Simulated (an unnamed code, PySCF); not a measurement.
System: N-[chloro(methylamino)boranyl]methanamine, C₂H₈BClN₂, net charge 0, singlet state. 
Structure (B3LYP-D3(BJ)/def2-TZVP (unnamed code) minimum search):
SMILES: CNB(Cl)NC
```xyz
14

C      2.2389     0.2418     0.8321
N      0.7985     0.4116     0.8630
B     -0.1565    -0.0256    -0.0723
Cl     0.3668    -0.9593    -1.5228
N     -1.5352     0.2327     0.0587
C     -2.1530     0.9483     1.1583
H      2.5179    -0.3145    -0.0591
H      2.5952    -0.3141     1.7041
H      2.7564     1.2053     0.8062
H      0.4642     0.9129     1.6703
H     -2.1650    -0.1548    -0.6205
H     -2.1368     0.3760     2.0930
H     -3.1930     1.1716     0.9238
H     -1.6506     1.9035     1.3375
```


Wanted: enthalpy of formation at 298 K (from the atomisation energy, B3LYP-D3(BJ)/def2-TZVP harmonic zero-point and thermal terms from PySCF, and the atoms' enthalpies of formation in the G2/97 table, which holds older values for B and Si; no spin-orbit terms, and no core term in the frozen-core levels), in kcal/mol. Correlated levels leave the core frozen unless marked. Open shells are spin-unrestricted. Spin-orbit coupling is left out. Non-relativistic. The coupled-cluster limit lacks core correlation, which all-electron functionals hold. CBS(X,Y): correlation extrapolated as X^-3; Hartree-Fock from the larger set.

```csv
level,program,enthalpy of formation at 298 K (kcal/mol)
HF/STO-3G,unnamed code,87.3
HF/cc-pV(D+d)Z,unnamed code,286.7
HF/cc-pV(Q+d)Z,unnamed code,266.8
SVWN5/def2-TZVPD,unnamed code,-273.3
revPBE-D3(BJ)/def2-TZVPD,unnamed code + dftd3,-78.5
PBE0/def2-TZVP,unnamed code,-86.2
HSE06-D3(BJ)/def2-TZVPD,unnamed code + dftd3,-93.1
MP2/STO-3G,unnamed code,-41.0
"RI-MP2/CBS(aug-cc-pV(T+d)Z,aug-cc-pV(Q+d)Z)",unnamed code,-102.1
SCS-MP2/cc-pV(T+d)Z,unnamed code,-63.0
CCSD/6-31G,unnamed code,124.8
CCSD(T)/STO-3G,unnamed code,-59.2
CCSD(T)/aug-cc-pV(D+d)Z,unnamed code,8.4
CCSD(T)/cc-pVTZ,unnamed code,-45.4
"CCSD(T)/CBS(cc-pV(T+d)Z,cc-pV(Q+d)Z)",unnamed code,-80.5
```
